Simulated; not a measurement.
Input (CCSD(T)/6-31G*):

Input:
```yaml
crystal:
  periodic: [false, false, false]
  atoms:
    - {symbol: C, position_ang: [-0.00000000, -0.00000000, -0.59802389]}
    - {symbol: N, position_ang: [0.00000000, 0.00000000, 0.53145448]}
    - {symbol: H, position_ang: [-0.00000000, -0.00000000, -1.67932452]}
    - {symbol: H, position_ang: [0.00000000, 0.00000000, 1.54728651]}
basis:
  gaussian:
    orbitals: 6-31G*
total_charge: 1
magnetization: {spin_polarized: false}
correlation: {method: ccsd_t, electrons: outside_noble_gas}
```

Output:

```
Functional definition: HF
integrals: 0.01 GiB planned
346 factors; integrals over basis functions are off by at most 4.1e-4 eV
mean field: 0.05 GiB planned
mean field evaluation 1: about -2531.7069 eV, gradient 4.0e1 eV
mean field evaluation 2: about -2531.7083 eV, gradient 4.0e1 eV
mean field evaluation 4: about -2534.9373 eV, gradient 3.6e0 eV
mean field evaluation 8: about -2534.9702 eV, gradient 1.6e-5 eV
mean field evaluation 16: about -2534.9675 eV, gradient 8.7e-2 eV
mean field -2534.97015202 eV, -93.1584348224 hartree, gradient 1.7e-6 eV, S^2 0.000000; 0 other end points of the search recorded, 0 dependent functions left out
2 core orbitals not correlated
reference -2534.97015202 eV, -93.1584348224 hartree; 5, 5 occupied and 27, 27 virtual orbitals, 346 factors
second order -7.47603274 eV of doubles, -0.00000000 eV of singles
coupled cluster: 0.05 GiB planned
cycle   1  -7.46582777 eV  change    1.0e-2 eV  update   7.6e-2
cycle   2  -7.71990799 eV  change   -2.5e-1 eV  update   2.4e-2
cycle   3  -7.80047192 eV  change   -8.1e-2 eV  update   1.3e-2
cycle   4  -7.80072982 eV  change   -2.6e-4 eV  update   3.2e-3
cycle   5  -7.80409263 eV  change   -3.4e-3 eV  update   1.1e-3
cycle   6  -7.80425093 eV  change   -1.6e-4 eV  update   2.0e-4
cycle   7  -7.80432348 eV  change   -7.3e-5 eV  update   3.2e-5
cycle   8  -7.80432882 eV  change   -5.3e-6 eV  update   7.0e-6
perturbative correction -0.29070242 eV, -0.0106831169 hartree
Total energy: -2543.06518327 eV, -93.4559217336 hartree
```
